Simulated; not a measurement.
C2H4O3, SMILES O=COCO: vertical energies of changing the electron count, run with an electronic-structure code, Python API.

`ip.py`
```python
# -*- coding: utf-8 -*-
import dft
from rdkit import Chem
from rdkit.Chem import AllChem


def energy_of(molecule, charge=0, unpaired=0):
    calc = (
        molecule.calculation()
        .basis(gaussian="6-31G")
        .correlation("MP2")
    )
    if charge:
        calc = calc.charge(charge)
    if unpaired:
        calc = calc.spin("collinear", total=unpaired)
    return calc.run().report["free_energy_ev"]


def main():
    rd = Chem.AddHs(Chem.MolFromSmiles("O=COCO"))
    AllChem.EmbedMolecule(rd, randomSeed=782)
    AllChem.UFFOptimizeMolecule(rd)
    c2h4o3 = dft.Crystal.molecule()
    for atom, xyz in zip(rd.GetAtoms(), rd.GetConformer().GetPositions()):
        c2h4o3 = c2h4o3.atom(atom.GetSymbol(), xyz.round(5).tolist())

    parent = energy_of(c2h4o3, 0, 0)
    cation = energy_of(c2h4o3, 1, 1)
    print(f"E(N)   = {parent:.5f} eV")
    print(f"E(N-1) = {cation:.5f} eV  (1 unpaired)")
    print(f"vertical ionisation energy {cation - parent:.3f} eV")


if __name__ == "__main__":
    main()
```

What does it cost to change the electron count at this fixed geometry?

At this unrelaxed geometry removing an electron costs 10.98 eV.

The run itself:

```console
$ python ip.py
E(N)   = -8245.98616 eV
E(N-1) = -8235.00192 eV  (1 unpaired)
vertical ionisation energy 10.984 eV
```

Reading the output:
- These settings explore the input space; basis and method may be short of convergence.
- The geometry is a force-field or estimated start, not a minimum of this method, and the basis set is short of its limit. All parts are taken at fixed geometry, without zero-point energy. At an unrelaxed start these energies can be a whole eV from those at the minimum, and a small affinity can change sign.
- It ran for 3.1 s on 1 thread of Arm Neoverse V2, with other jobs on the host, peak memory 0.22 GiB.
